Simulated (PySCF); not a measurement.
## Magnetisability: `[H]/P=C(/C)CC`, C$_{4}$H$_{9}$P

Cartesian coordinates in Å; atom numbers follow the order of the lines, from 1:
```xyz
14

C    -1.268   -1.115   -0.334
C    -0.792    0.138    0.396
C     0.528    0.677   -0.087
C     0.570    2.160   -0.286
P     1.941   -0.199   -0.344
H    -2.260   -1.396    0.015
H    -0.599   -1.954   -0.160
H    -1.316   -0.932   -1.406
H    -1.545    0.922    0.287
H    -0.712   -0.088    1.466
H     0.308    2.671    0.642
H    -0.154    2.464   -1.044
H     1.560    2.488   -0.599
H     1.445   -1.458    0.019
```

Method: PySCF, GIAO B3LYP/pcSseg-1 magnetisability, rotational g tensor and spin-rotation constants, non-relativistic, gas phase. Geometry: GFN2-xTB, dihedral held. The dihedral C1–C2–C3–C4 is held at 135°.

(1) What are the magnetisability and the molar susceptibility?

(2) Split it along the inertial axes a, b, c into diamagnetic and paramagnetic parts about the centre of mass, with the quadrupole moment.

(3) And the rotational g tensor?

## Answers

(1) Isotropic -985 × 10⁻³⁰ J/T², or -59.3 × 10⁻⁶ cm³/mol; principal values -1131, -926, -896 × 10⁻³⁰ J/T², anisotropy 221 × 10⁻³⁰ J/T² (root of half the summed squared differences of the principal values). The susceptibility is in cgs units.

(2) 
```
axis  χ (10⁻⁶ cm³/mol)  diamagnetic (10⁻⁶ cm³/mol)  paramagnetic (10⁻⁶ cm³/mol)  summed x² of all electrons (Å²)  quadrupole Θ (D Å)
   a             -55.0                      -353.1                        298.1                             97.0               -2.57
   b             -56.0                      -481.2                        425.2                             66.8               +2.74
   c             -66.9                      -694.5                        627.7                             16.5               -0.17
```
Anisotropies 2χaa − χbb − χcc = +12.8 and 2χbb − χaa − χcc = +9.8 × 10⁻⁶ cm³/mol. Θ is traceless in Buckingham's convention.

(3) 
| axis | rotational constant (GHz) | g | nuclear part | electronic part |
| --- | --- | --- | --- | --- |
| a | 4.7947 | -0.0360 | 0.6355 | -0.6714 |
| b | 3.1338 | -0.0266 | 0.5993 | -0.6259 |
| c | 2.0456 | -0.0053 | 0.5979 | -0.6032 |

Asymmetric top; isotopes 12C, 1H, 31P; no vibrational averaging.

Timing: the PySCF run behind this (14 atoms in its input) took 14 s of wall time on one thread of Arm Neoverse V1, with a peak memory of 0.7 GiB. The host was shared, so the time is rough.
